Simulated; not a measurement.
Job for the program: U-CCSD(T)/cc-pVTZ on BH3 (SMILES B), a point of a bond scan (R = 3.806 Å).

Input:
```yaml
crystal:
  periodic: [false, false, false]
  atoms:
    - {symbol: B, position_ang: [0.00000000, 0.00000000, 0.00000000]}
    - {symbol: H, position_ang: [-0.40724080, 3.78426736, -0.00462426]}
    - {symbol: H, position_ang: [-0.96039555, -0.70151079, -0.01499152]}
    - {symbol: H, position_ang: [1.08765831, -0.48107276, 0.01643660]}
basis:
  gaussian:
    orbitals: cc-pVTZ
correlation: {method: ccsd_t, electrons: outside_noble_gas}
scf: {omitted_lower_state_checks: [cluster_reference]}
magnetization: {spin_polarized: true, initial_magnetization: 0}
```

Program output:

```
WARN dft: RAYON_NUM_THREADS=1 ignored (pool sized by the plan → 1); use --threads N
Functional definition: HF
these checks for a lower state are left out or cut short: cluster_reference
integrals: 0.06 GiB planned
390 factors; integrals over basis functions are off by at most 7.3e-4 eV
mean field: 0.10 GiB planned
mean field evaluation 1: about -707.8861 eV, gradient 1.2e1 eV
mean field evaluation 2: about -707.8838 eV, gradient 1.2e1 eV
mean field evaluation 4: about -710.7908 eV, gradient 2.2e0 eV
mean field evaluation 8: about -710.8618 eV, gradient 3.5e-4 eV
mean field evaluation 16: about -714.5627 eV, gradient 1.6e-1 eV
mean field evaluation 32: about -714.5539 eV, gradient 1.7e-1 eV
mean field -714.55421929 eV, -26.2593832166 hartree, gradient 2.1e-6 eV, S^2 0.997035; 6 other end points of the search recorded, 0 dependent functions left out
1 core orbitals not correlated
reference -714.55421929 eV, -26.2593832166 hartree; 3, 3 occupied and 68, 68 virtual orbitals, 390 factors
second order -2.24367399 eV of doubles, -0.00000000 eV of singles
coupled cluster: 0.19 GiB planned
cycle   1  -2.60242295 eV  change   -3.6e-1 eV  update   4.1e-2
cycle   2  -2.73745594 eV  change   -1.4e-1 eV  update   1.6e-2
cycle   3  -2.74459590 eV  change   -7.1e-3 eV  update   4.8e-3
cycle   4  -2.74493229 eV  change   -3.4e-4 eV  update   1.7e-3
cycle   5  -2.74491527 eV  change    1.7e-5 eV  update   8.2e-4
cycle   6  -2.74503040 eV  change   -1.2e-4 eV  update   6.5e-4
cycle   7  -2.74519420 eV  change   -1.6e-4 eV  update   6.1e-4
cycle   8  -2.74523334 eV  change   -3.9e-5 eV  update   5.3e-4
cycle   9  -2.74541018 eV  change   -1.8e-4 eV  update   3.7e-4
cycle  10  -2.74554899 eV  change   -1.4e-4 eV  update   1.9e-4
cycle  11  -2.74558340 eV  change   -3.4e-5 eV  update   8.7e-5
cycle  12  -2.74558368 eV  change   -2.7e-7 eV  update   3.1e-5
cycle  13  -2.74557676 eV  change    6.9e-6 eV  update   1.2e-5
cycle  14  -2.74557832 eV  change   -1.6e-6 eV  update   4.9e-6
coupled cluster: 0.19 GiB planned
perturbative correction -0.05389748 eV, -0.0019806959 hartree
Total energy: -717.35369508 eV, -26.3622620546 hartree
Checks for a lower state left out: cluster_reference
```

Self-consistency was reached. Its determinant has ⟨S²⟩ = 1.00, a mixture of spin states.

Cost: around 1.8 core-seconds (rough).
